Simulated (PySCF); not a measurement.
Match the calculated data to a structure.

All candidates are C4H6O.

* Triplet: lowest triplet excitation (Tamm–Dancoff): 3.79 eV [TDA CAM-B3LYP/def2-SVPD]
* XPS: C1s 291.0 (×2), C1s 291.1, C1s 293.4, O1s 537.9 eV [ΔSCF SCAN, pcX-2 on the ionised atom, pcseg-1 elsewhere, spin-free X2C]
* Dipole: 3.21 D [CAM-B3LYP/def2-SVPD]
* Polarisability: 48.8 au [CAM-B3LYP/def2-SVPD]
* NMR, other nuclei: isotropic shieldings of nuclei other than C and H, by class: -307 (1 O) ppm [GIAO HF/pcSseg-2]
* Rotational structure: rotational constants A, B, C: 10.840, 4.852, 3.610 GHz [PBE0-D3(BJ)/def2-SVP]
* 13C NMR: chemical shifts (computed TMS as zero) by class: 214.2 (1 C), 44.1 (2 C), 11.3 (1 C) ppm [GIAO HF/pcSseg-2]

Electronic properties: PySCF, gas phase, density fitting. Levels stand in brackets. One conformer (not necessarily the lowest) at the PBE0-D3(BJ)/def2-SVP geometry, without solvent, vibrations or thermal averaging. NMR values are class means; diastereotopic atoms form classes of their own.

Question: Which candidate is it?
A. `O=C1CCC1`
B. `COC1=CC1`
C. `C=C=COC`
D. `COC1C=C1`
E. `C#COCC`

Answer: A. It is `O=C1CCC1`. Numbering: `[O:1]=[C:2]1[CH2:3][CH2:4][CH2:5]1`. Its formula, C4H6O, gives 2 degrees of unsaturation: 1 ring and 1 π bond in the structure found. 4 carbons fall into 3 classes; from least to most shielded: ketone carbonyl carbon [C2] (214.2 ppm), sp3 carbon next to a carbonyl [C3/C5] (44.1 ppm, 2 C), four-membered-ring carbon [C4] (11.3 ppm). The other shieldings belong to: -307 ppm, ketone oxygen [O1]. The core levels belong to: C1s 291.0 eV, sp3 carbon next to a carbonyl [C3/C5]; C1s 291.1 eV, four-membered-ring carbon [C4]; C1s 293.4 eV, ketone carbonyl carbon [C2]; O1s 537.9 eV, ketone oxygen [O1]. The hole state at 293.4 eV has ⟨S²⟩ = 0.83 against 0.75, so that value is less sure. The optimised geometry has point group Cs and is an asymmetric top.

The others, at the same levels:
- `COC1=CC1` fails: its computed lowest triplet excitation (Tamm–Dancoff) is 4.39 eV (against 3.79 eV), static isotropic polarisability is 51.7 au (against 48.8 au) and rotational constant A is 16.170 GHz (against 10.840 GHz).
- `C#COCC` fails: its computed static isotropic polarisability is 52.4 au (against 48.8 au), rotational constant A is 12.135 GHz (against 10.840 GHz) and smallest rotational constant is 2.861 GHz (against 3.610 GHz).
- `C=C=COC` fails: its computed lowest triplet excitation (Tamm–Dancoff) is 4.20 eV (against 3.79 eV), static isotropic polarisability is 60.0 au (against 48.8 au) and rotational constant A is 34.719 GHz (against 10.840 GHz).
- `COC1C=C1` fails: its computed core binding energies are C1s 291.0 (×2), C1s 292.0, C1s 292.4, O1s 538.1 eV, rotational constant A is 16.113 GHz (against 10.840 GHz) and smallest rotational constant is 3.275 GHz (against 3.610 GHz).

Each candidate is one conformer, not necessarily the lowest. Dipoles, sizes and rotational constants follow the conformer. The torsions of the flexible species, by atom-mapped SMILES:
- `[CH3:1][O:2][C:3]1=[CH:4][CH2:5]1`: C1–O2–C3–C4 0°
- `[CH:1]#[C:2][O:3][CH2:4][CH3:5]`: C2–O3–C4–C5 69°
- `[CH2:1]=[C:2]=[CH:3][O:4][CH3:5]`: C2–C3–O4–C5 -161°
- `[CH3:1][O:2][CH:3]1[CH:4]=[CH:5]1`: C1–O2–C3–C4 -150°

Time and hardware: 12 timed runs behind this (inputs of 11 atoms) took 10 to 33 s of wall time each (median 24 s), on one thread of various Arm Neoverse and Intel Xeon processors (where recorded). Among them: HF/pcSseg-2 NMR shielding, 10 s; PBE0-D3(BJ)/def2-SVP geometry optimisation (5 runs), 14 to 33 s each; TDDFT CAM-B3LYP/def2-SVPD (4 runs), 19 to 32 s each. This isn't a like-for-like benchmark. Some hosts were shared with other jobs.
